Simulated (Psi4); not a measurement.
**C2H5NO (Acetaldoxime) at BP86/aug-cc-pVTZ (density fitting, sweep point 11)**

Aim: the vertical ionisation energy of C2H5NO (Acetaldoxime) at BP86/aug-cc-pVTZ (density fitting, sweep point 11), from 2 runs. 

Program for the calculation: Psi4 1.11.

### 1 The system as given

The species is C2H5NO (9 atoms), meant as a singlet with charge 0. As SMILES, `C/C=N/O`. Geometry: relaxed at PBE0-D4/def2-TZVP. This is one conformer, not always the lowest.

Bond lengths: C1–C2 1.484 Å, C2–N3 1.265 Å, N3–O4 1.386 Å, C1–H5 1.094 Å, C1–H6 1.090 Å, C1–H7 1.094 Å, C2–H8 1.092 Å, O4–H9 0.961 Å. Some angles: C1–C2–N3 120.1°, C2–N3–O4 111.8°, C1–C2–H8 119.8°, N3–C2–H8 120.1°, C2–C1–H5 110.7°, C2–C1–H6 110.4°, C2–C1–H7 110.7°, N3–O4–H9 102.9°, H5–C1–H6 109.0°, H5–C1–H7 107.0°.

### 2 A single-point energy at BP86/aug-cc-pVTZ (density fitting, sweep point 11)

calc.inp

```
memory 1600 mb

molecule {
  C     -0.999280     0.587920     0.688160
  C     -0.158930    -0.219510    -0.230580
  N      1.101880    -0.122630    -0.187900
  O      1.712900    -0.949740    -1.116540
  H     -1.619700    -0.060530     1.313900
  H     -0.373670     1.207730     1.329990
  H     -1.679180     1.232480     0.123170
  H     -0.631750    -0.898110    -0.944170
  H      2.647720    -0.777630    -0.976020
  symmetry c1
}

set basis aug-cc-pVTZ
set puream true
set scf_type df
set dft_radial_points 99
set dft_spherical_points 590

energy('bp86')
```

Started as:

```console
$ psi4 calc.inp calc.out -n 1
```

calc.out:

```text
[...]
  Running in c1 symmetry.
[...]
  Nuclear repulsion =  118.021263467320495
[...]
  Multiplicity = 1
[...]
  Nalpha       = 16
  Nbeta        = 16
[...]
    Number of basis functions: 299
[...]
   @DF-RKS iter   1:  -208.70164515416775   -7.21892e-02   3.50543e-03 DIIS/ADIIS
[...]
   @DF-RKS iter  10:  -209.22496824661781   -1.22210e-08   1.37674e-07 DIIS
[...]
    Orbital Energies [Eh]
    ---------------------
    Doubly Occupied:
       1A    -18.816475     2A    -14.049783     3A     -9.931835
       4A     -9.905161     5A     -1.008752     6A     -0.799253
       7A     -0.665895     8A     -0.519602     9A     -0.493343
      10A     -0.416515    11A     -0.396620    12A     -0.368224
      13A     -0.354880    14A     -0.346794    15A     -0.241164
      16A     -0.225998
[...]
  @DF-RKS Final Energy:  -209.22496824661781
   => Energetics <=
    Nuclear Repulsion Energy =            118.0212634673204946
    One-Electron Energy =                -517.2121384874008072
    Two-Electron Energy =                 218.1385329526584940
    DFT Exchange-Correlation Energy =     -28.1726261791960262
    Empirical Dispersion Energy =           0.0000000000000000
    VV10 Nonlocal Energy =                  0.0000000000000000
    Total Energy =                       -209.2249682466178058
[...]
 Multipole Moments:
 ------------------------------------------------------------------------------------
     Multipole            Electronic (a.u.)      Nuclear  (a.u.)        Total (a.u.)
 ------------------------------------------------------------------------------------
 L = 1.  Multiply by 2.5417464519 to convert [e a0] to [Debye]
 Dipole X            :          3.4800450           -3.7131397           -0.2330947
 Dipole Y            :         -1.5308992            1.5912147            0.0603155
 Dipole Z            :         -1.8355831            1.9126704            0.0770873
 Magnitude           :                                                    0.2528113
[...]
```

Run time: 2.1 min. Hardware: 1 thread of Intel Xeon at 2.70GHz, shared host; peak memory 1.3 GiB.

### 3 The doublet cation

job.inp

```
memory 1600 MB

molecule mol {
  1 2
  C     -0.999280     0.587920     0.688160
  C     -0.158930    -0.219510    -0.230580
  N      1.101880    -0.122630    -0.187900
  O      1.712900    -0.949740    -1.116540
  H     -1.619700    -0.060530     1.313900
  H     -0.373670     1.207730     1.329990
  H     -1.679180     1.232480     0.123170
  H     -0.631750    -0.898110    -0.944170
  H      2.647720    -0.777630    -0.976020
  units angstrom
  symmetry c1
}

set basis aug-cc-pVTZ
set reference uks
set puream true
set scf_type df
set dft_radial_points 99
set dft_spherical_points 590
set maxiter 100

energy("bp86")
print_variables()
```

Started as:

```console
$ psi4 -n 1 job.inp job.out
```

job.out:

```text
[...]
  Running in c1 symmetry.
[...]
  Nuclear repulsion =  118.021263467320495
[...]
  Multiplicity = 2
[...]
  Nalpha       = 16
  Nbeta        = 15
[...]
    Number of basis functions: 299
[...]
   @DF-UKS iter   1:  -208.45590154687869    1.73554e-01   3.07921e-03 DIIS/ADIIS
[...]
   @DF-UKS iter  11:  -208.86819401795216   -1.41824e-07   2.77980e-07 DIIS
[...]
   @S^2 Observed:                7.517425286E-01
[...]
    Orbital Energies [Eh]
    ---------------------
    Alpha Occupied:
       1A    -19.145467     2A    -14.347572     3A    -10.230420
       4A    -10.131872     5A     -1.315200     6A     -1.098050
       7A     -0.911756     8A     -0.793568     9A     -0.761667
      10A     -0.693588    11A     -0.685241    12A     -0.619315
      13A     -0.611842    14A     -0.572445    15A     -0.527479
      16A     -0.512770
    Alpha Virtual:
      17A     -0.320485    18A     -0.217638    19A     -0.179227
      20A     -0.147009    21A     -0.136368    22A     -0.119289
      23A     -0.109610    24A     -0.099762    25A     -0.089259
[...]
  @DF-UKS Final Energy:  -208.86819401795216
   => Energetics <=
    Nuclear Repulsion Energy =            118.0212634673204946
    One-Electron Energy =                -508.5744938540641442
    Two-Electron Energy =                 209.5145693002537257
    DFT Exchange-Correlation Energy =     -27.8295329314622748
    Empirical Dispersion Energy =           0.0000000000000000
    VV10 Nonlocal Energy =                  0.0000000000000000
    Total Energy =                       -208.8681940179521632
[...]
 Multipole Moments:
 ------------------------------------------------------------------------------------
     Multipole            Electronic (a.u.)      Nuclear  (a.u.)        Total (a.u.)
 ------------------------------------------------------------------------------------
 L = 1.  Multiply by 2.5417464519 to convert [e a0] to [Debye]
 Dipole X            :          3.4565444           -3.7131397           -0.2565953
 Dipole Y            :         -1.6096104            1.5912147           -0.0183956
 Dipole Z            :         -1.9198432            1.9126704           -0.0071729
 Magnitude           :                                                    0.2573539
[...]
```

It took 4.1 min on 1 thread of Intel Xeon at 2.70GHz, shared host; peak memory 1.3 GiB.

### 4 What came out

At BP86/aug-cc-pVTZ (density fitting, sweep point 11):

| quantity | value |
| --- | --- |
| singlet C2H5NO: total energy | -209.22497 Eh |
| singlet C2H5NO: dipole moment | 0.64 D |
| singlet C2H5NO: HOMO energy | -6.15 eV |
| singlet C2H5NO: LUMO energy | -1.11 eV |
| singlet C2H5NO: HOMO–LUMO gap | 5.04 eV |
| doublet cation: total energy | -208.86819 Eh |
| doublet cation: HOMO energy (highest over α and β) | -13.78 eV |
| doublet cation: LUMO energy (lowest over α and β) | -13.27 eV |
| doublet cation: ⟨S²⟩ | 0.752 |
| vertical ionisation energy (to the doublet cation) | 9.708 eV |

In words: The vertical ionisation energy comes to 9.71 eV (224 kcal/mol). −ε(HOMO) before ionisation, 6.15 eV, is 3.56 eV below this ionisation energy.
